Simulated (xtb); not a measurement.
**C3H9P (trimethylphosphine): GFN0-xTB**

Aim: the energy change on altering one bond length of C3H9P (trimethylphosphine) at GFN0-xTB, from 2 runs. 

The calculation is run with xtb 6.7.1.

6 further runs of the same task are left out: 6 set aside as unsound or not needed.

**1. The system as given**

C3H9P has 13 atoms, charge 0, and is taken as a singlet. As SMILES, `CP(C)C`. The shape is that of a GFN2-xTB optimisation.

Bond lengths: C1–P2 1.854 Å, P2–C3 1.854 Å, P2–C4 1.853 Å, C1–H5 1.088 Å, C1–H6 1.088 Å, C1–H7 1.090 Å, C3–H8 1.090 Å, C3–H9 1.088 Å, C3–H10 1.088 Å, C4–H11 1.088 Å, C4–H12 1.088 Å, C4–H13 1.090 Å. Some angles: C1–P2–C3 97.9°, C1–P2–C4 97.9°, C3–P2–C4 97.9°, P2–C1–H5 109.1°, P2–C1–H6 109.0°, P2–C1–H7 111.4°, P2–C3–H8 111.4°, P2–C3–H9 109.1°, P2–C3–H10 109.1°, P2–C4–H11 109.1°.

**2. Energy and forces at GFN0-xTB**

Input file input.inp:

```
$chrg 0
$spin 0
$end
```

Input file in.coord:

```
$coord angs
    -0.5095600     1.4180500    -0.5806300  C
     0.6701300    -0.0078300    -0.6847200  P
     1.1856200    -0.0421900     1.0954200  C
    -0.5771800    -1.3771000    -0.6161200  C
    -1.0355800     1.5150100    -1.5283900  H
     0.0536200     2.3326100    -0.4053600  H
    -1.2324100     1.2773600     0.2223400  H
     0.3229700     0.0025400     1.7597700  H
     1.7436200    -0.9569400     1.2860700  H
     1.8392400     0.8049800     1.2923800  H
    -0.0565900    -2.3287400    -0.5286200  H
    -1.1495000    -1.3827500    -1.5409200  H
    -1.2543800    -1.2550000     0.2287800  H
$end
```

Run with:

```sh
xtb in.coord --input input.inp --gfn 0 --json --grad | tee out.txt
```

The program printed:

```text
* xtb version 6.7.1
[...]
          :  # basis functions                  40          :
[...]
          :  # electrons                        26          :
[...]
 Zeroth order Hamiltonian       ...        0 min,  0.000 sec ( 12.481%)
[...]
         ::                     SUMMARY                     ::
         :::::::::::::::::::::::::::::::::::::::::::::::::::::
         :: total energy             -13.771955279485 Eh    ::
         :: gradient norm              0.008378788523 Eh/a0 ::
         :: HOMO-LUMO gap              4.976333545754 eV    ::
         ::.................................................::
         :: H0 energy                -13.946864068112 Eh    ::
         :: repulsion energy           0.202653211625 Eh    ::
         :: electrostat energy        -0.024438880787 Eh    ::
         :: -> Gsolv                   0.000000000000 Eh    ::
         ::    -> Gsasa                0.000000000000 Eh    ::
         ::    -> Gshift               0.000000000000 Eh    ::
         :: dispersion energy         -0.003305542211 Eh    ::
         :: short-range corr.          0.000000000000 Eh    ::
         :: add. restraining           0.000000000000 Eh    ::
         :: total charge              -0.000000000000 e     ::
         :::::::::::::::::::::::::::::::::::::::::::::::::::::
[...]
        13        2.0000           -0.4053419             -11.0299 (HOMO)
        14                         -0.2224650              -6.0536 (LUMO)
[...]
     #   Z          covCN         q      C6AA      α(0)
     1   6 C        3.699    -0.438    34.010     8.437
     2  15 P        2.784     0.187   155.995    22.402
     3   6 C        3.699    -0.438    34.010     8.437
     4   6 C        3.699    -0.438    34.018     8.438
     5   1 H        0.926     0.122     1.595     1.975
     6   1 H        0.926     0.123     1.590     1.972
     7   1 H        0.925     0.130     1.534     1.937
     8   1 H        0.925     0.130     1.534     1.937
     9   1 H        0.926     0.123     1.591     1.972
    10   1 H        0.926     0.122     1.595     1.975
    11   1 H        0.926     0.122     1.594     1.975
    12   1 H        0.926     0.123     1.589     1.971
    13   1 H        0.925     0.130     1.533     1.936
[...]
     #   Z sym  total        # sym  WBO       # sym  WBO       # sym  WBO
 ---------------------------------------------------------------------------
     1   6 C    3.968 --     2 P    1.041     7 H    0.966     5 H    0.965
                             6 H    0.965
     2  15 P    3.255 --     4 C    1.041     1 C    1.041     3 C    1.041
     3   6 C    3.968 --     2 P    1.041     8 H    0.966    10 H    0.965
                             9 H    0.965
     4   6 C    3.968 --     2 P    1.041    13 H    0.966    11 H    0.965
                            12 H    0.965
     5   1 H    0.983 --     1 C    0.965
     6   1 H    0.983 --     1 C    0.965
     7   1 H    0.976 --     1 C    0.966
     8   1 H    0.976 --     3 C    0.966
     9   1 H    0.983 --     3 C    0.965
    10   1 H    0.983 --     3 C    0.965
[...]
          | TOTAL ENERGY              -13.771955279485 Eh   |
          | GRADIENT NORM               0.008378788523 Eh/α |
          | HOMO-LUMO GAP               4.976333545754 eV   |
           -------------------------------------------------
[...]
```

Standard error:

```text
normal termination of xtb
```

It took 0.034 s on 1 thread of Intel Xeon Platinum 8375C at 2.90GHz (Ice Lake), shared host.

**3. The distorted shape**

Input file .CHRG:

```
0
```

Input file .UHF:

```
0
```

Input file coord:

```
$coord angs
    -0.9601200     0.6863760    -0.7208510  C
     0.2195700    -0.7395040    -0.8249410  P
     0.7350600    -0.7738640     0.9551990  C
    -1.0277400    -2.1087740    -0.7563410  C
    -1.4861400     0.7833360    -1.6686110  H
     0.0536200     2.3326100    -0.4053600  H
    -1.6829700     0.5456860     0.0821190  H
    -0.1275900    -0.7291340     1.6195490  H
     1.2930600    -1.6886140     1.1458490  H
     1.3886800     0.0733060     1.1521590  H
    -0.5071500    -3.0604140    -0.6688410  H
    -1.6000600    -2.1144240    -1.6811410  H
    -1.7049400    -1.9866740     0.0885590  H
$end
```

Run with:

```sh
xtb coord --gfn 0 --grad --json > xtb.out 2> xtb.err
```

The program printed, cut to the lines that bear on the results:

```text
* xtb version 6.7.1
[...]
          :  # basis functions                  40          :
[...]
          :  # electrons                        26          :
[...]
 Zeroth order Hamiltonian       ...        0 min,  0.000 sec (  9.885%)
[...]
         ::                     SUMMARY                     ::
         :::::::::::::::::::::::::::::::::::::::::::::::::::::
         :: total energy             -13.664858182821 Eh    ::
         :: gradient norm              0.067583100670 Eh/a0 ::
         :: HOMO-LUMO gap              1.686095367482 eV    ::
         ::.................................................::
         :: H0 energy                -13.817143065918 Eh    ::
         :: repulsion energy           0.183438327105 Eh    ::
         :: electrostat energy        -0.027590762756 Eh    ::
         :: -> Gsolv                   0.000000000000 Eh    ::
         ::    -> Gsasa                0.000000000000 Eh    ::
         ::    -> Gshift               0.000000000000 Eh    ::
         :: dispersion energy         -0.003562681252 Eh    ::
         :: short-range corr.          0.000000000000 Eh    ::
         :: add. restraining           0.000000000000 Eh    ::
         :: total charge               0.000000000000 e     ::
         :::::::::::::::::::::::::::::::::::::::::::::::::::::
[...]
        13        2.0000           -0.4049589             -11.0195 (HOMO)
        14                         -0.3429961              -9.3334 (LUMO)
[...]
          | TOTAL ENERGY              -13.664858182821 Eh   |
          | GRADIENT NORM               0.067583100670 Eh/α |
          | HOMO-LUMO GAP               1.686095367482 eV   |
           -------------------------------------------------
[...]
```

Standard error:

```text
normal termination of xtb
```

Wall time 0.034 s (1 thread of Intel Xeon Platinum 8375C at 2.90GHz (Ice Lake), shared host).

**4. Results**

At GFN0-xTB:

| quantity | value |
| --- | --- |
| first shape: total energy | -13.77196 Eh |
| first shape: dipole moment | 0.99 D |
| first shape: HOMO energy | -11.03 eV |
| first shape: LUMO energy | -6.05 eV |
| first shape: HOMO–LUMO gap | 4.98 eV |
| first shape: dispersion energy | -8.68 kJ/mol |
| first shape: largest force on an atom | 0.321 eV/Å |
| first shape: mean polarisability (D4 model) | 65.4 bohr³ |
| distorted shape: total energy | -13.66486 Eh |
| distorted shape: dipole moment | 4.18 D |
| distorted shape: HOMO energy | -11.02 eV |
| distorted shape: LUMO energy | -9.33 eV |
| distorted shape: HOMO–LUMO gap | 1.69 eV |
| distorted shape: dispersion energy | -9.35 kJ/mol |
| distorted shape: largest force on an atom | 3.048 eV/Å |
| distorted shape: mean polarisability (D4 model) | 70.0 bohr³ |
| energy change with the C1–H6 bond stretched from 1.088 to 1.959 Å | 2.914 eV |

**Reading.** With the C1–H6 bond stretched from 1.088 to 1.959 Å the energy rises by 2.91 eV (67 kcal/mol). The first shape isn't relaxed at this level, so the change isn't measured from a minimum. The largest force (first shape) is 0.32 eV/Å: the shape isn't a stationary point for this species at this level.
